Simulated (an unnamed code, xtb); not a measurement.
# C3H4ClF: which of two isomers lies lower

Structure X is `C/C(F)=C\Cl`, a singlet and structure Y is `C/C=C(\F)Cl`, a singlet. Both are isolated molecules in the gas phase, relaxed with BLYP-D3(BJ)/def2-SVP.

Q: Estimate which is lower in electronic energy at CCSD(T)/def2-SVP + ΔMP2/def2-TZVPP, and by roughly how much.

A: Not settled: CCSD(T)/def2-SVP + ΔMP2/def2-TZVPP gives E(Y) − E(X) = +6.62 kJ/mol, but this leans on the basis-set step: CCSD(T) alone gives +3.39 kJ/mol.

Level by level:

```tsv
level	geometry	E(Y) − E(X) (kJ/mol)	departure from the last row (kJ/mol)	job, with rough time for the two
GFN2-xTB	GFN2-xTB	+4.67	−1.95	optimisation
HF/STO-3G	GFN2-xTB	−4.29	−10.90	single point, 0.24 s
r2SCAN-D4/def2-SVP	GFN2-xTB	+3.71	−2.91	single point, 2.8 s
BLYP-D3(BJ)/def2-SVP	BLYP-D3(BJ)/def2-SVP	+4.39	−2.23	optimisation, 15 s
HF/def2-SVP	BLYP-D3(BJ)/def2-SVP	+10.34	+3.72	part of the CCSD(T) run
MP2/def2-SVP	BLYP-D3(BJ)/def2-SVP	+2.08	−4.54	part of the CCSD(T) run
CCSD(T)/def2-SVP	BLYP-D3(BJ)/def2-SVP	+3.39	−3.22	single point
CCSD(T)/def2-SVP + ΔMP2/def2-TZVPP	BLYP-D3(BJ)/def2-SVP	+6.62		single point, 22 s
```

As drawn, both hold the same kinds of bond in the same numbers.

HF/STO-3G puts the two in the other order. MP2/def2-SVP finds them nearly level. The largest departure from CCSD(T)/def2-SVP + ΔMP2/def2-TZVPP is that of HF/STO-3G, 10.90 kJ/mol. The last row adds to CCSD(T) the change of the MP2 difference between the two basis sets, here +3.22 kJ/mol.

With harmonic frequencies from BLYP-D3(BJ)/def2-SVP (ideal gas, rigid rotor, one conformer each, 298.15 K, 1 atm): on the last row, ΔE + ΔZPE = +6.72, ΔH = +6.81, ΔG = +6.51 kJ/mol.

The correlated steps freeze 9 core orbitals. Programs: unnamed code, xtb 6.7.1; the last row on 2 threads of Arm Neoverse V2 on a shared host.
